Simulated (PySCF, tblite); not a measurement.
## carbon monoxide and 3 × hydrogen fluoride

A gas-phase complex of carbon monoxide and 3 × hydrogen fluoride; neutral, singlet. The structure comes from a short search (6 tight-binding starts) and was relaxed by PBE0-D3(BJ)/def2-SVPD; another way of binding may lie lower. Frequencies by PBE0-D3(BJ)/def2-SVPD show no clear imaginary mode.

```tsv
part	name	SMILES	atoms	charge	multiplicity
1	carbon monoxide	[C-]#[O+]	1–2	0	1
2	hydrogen fluoride	F	3–4	0	1
3	hydrogen fluoride	F	5–6	0	1
4	hydrogen fluoride	F	7–8	0	1
```

Coordinates in Å:
```
C1      0.676   -0.339   -0.019
O2     -0.402   -0.258    0.287
F3      0.487   -0.778   -2.804
H4      1.333   -0.808   -3.210
F5      3.267   -0.541   -0.924
H6      2.379   -0.471   -0.583
F7      2.976   -0.797   -3.421
H8      3.242   -0.704   -2.518
```

Contacts between parts, classed by geometry: H8···F5 1.602 Å (hydrogen bond, 164°); H4···F7 1.656 Å (hydrogen bond, 162°).

Interaction energies are complex less parts, with the parts frozen as they stand in it; counterpoise-corrected, in kcal/mol (PySCF).

Give the interaction energy at each level run.


```json
{"level": "wB97M-D3(BJ)/def2-TZVPD", "interaction": "-19.74", "superposition error removed": "-0.24"}
{"level": "PBE0-D3(BJ)/def2-TZVPD", "interaction": "-22.38", "superposition error removed": "-0.24"}
```

What holds them together? Decompose the wB97M-D3(BJ)/def2-TZVPD energy: frozen parts, their antisymmetrised product, then relaxation.

electrostatic -34.5, Pauli repulsion +42.6, orbital relaxation -25.8, dispersion correction -2.3 kcal/mol, which sum to the value before the counterpoise correction; the Pauli term holds the exchange-correlation of the frozen density too. Of the attraction, 55 % is electrostatic, 41 % is orbital relaxation, 4 % is dispersion correction.

The parts were also relaxed and run alone, at the levels used for the complex: shieldings by PBE0/pcSseg-2; core levels by delta-SCF with SCAN, pcX-2 on the ionised atom and pcseg-1 elsewhere, spin-free X2C.

How do these values change when the complex forms?


```tsv
property	alone	in the complex	change
F7–H8 bond (Å)	0.920	0.947	+0.027
shielding of H8 (ppm)	29.19	23.24	-5.94
shielding of F5 (ppm)	410.9	361.8	-49.1
shielding of H4 (ppm)	29.19	24.39	-4.80
shielding of F7 (ppm)	410.9	385.8	-25.1
F3 1s core level (eV)	694.12	693.04	-1.08
F5 1s core level (eV)	694.12	694.06	-0.05
F7 1s core level (eV)	694.12	693.76	-0.36
```

Run times (inputs of 8 atoms), on one thread of Arm Neoverse V1, for example: PBE0/pcSseg-2 NMR shielding in PySCF, 20 s. The hosts were shared, so the times are rough.
